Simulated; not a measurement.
Reaction: C4H6 (but-1-yne, SMILES C#CCC) → C2H (SMILES [C]#C, doublet) + C2H5 (SMILES C[CH2], doublet) (the C-C bond breaks)
Each species at its own B3LYP-D3(BJ)/def2-TZVP minimum.

Property: bond dissociation energy (electronic), in kJ/mol. UHF or UKS for unpaired electrons; spin-orbit terms are left out. CBS(X,Y): correlation extrapolated as X^-3, Hartree-Fock from the larger set. A bracket is a step between two methods taken in the basis named. Functionals run without relativity, which enters their misses. Double hybrids freeze cores in their MP2 part. '+ core + X2C': CCSD(T) terms for core correlation (cc-pwCVTZ) and scalar relativity (cc-pVTZ-DK). The UHF reference of C2H ([C]#C, doublet) is spin-contaminated (<S^2> up to 0.36 over the pure value in the sets run).

CCSD(T)/CBS(cc-pVTZ,cc-pVQZ) + [CCSDT(Q) - CCSD(T)]/cc-pVDZ + core + X2C gives 544.4 kJ/mol.

Q: How far off this value is PBE/def2-TZVPD, in which direction, and how far these levels: r2SCAN/def2-TZVPD, PBE0/def2-TZVPD, wB97M-V/def2-TZVPD, B2PLYP/def2-TZVPD, CCSD(T)/CBS(cc-pVTZ,cc-pVQZ) + core + X2C?

A: PBE gives 543.5 kJ/mol, 0.9 kJ/mol below it. Differences of the others: r2SCAN/def2-TZVPD -27.4; PBE0/def2-TZVPD -3.6; wB97M-V/def2-TZVPD 13.5; B2PLYP/def2-TZVPD -3.0; CCSD(T)/CBS(cc-pVTZ,cc-pVQZ) + core + X2C 3.3 kJ/mol.
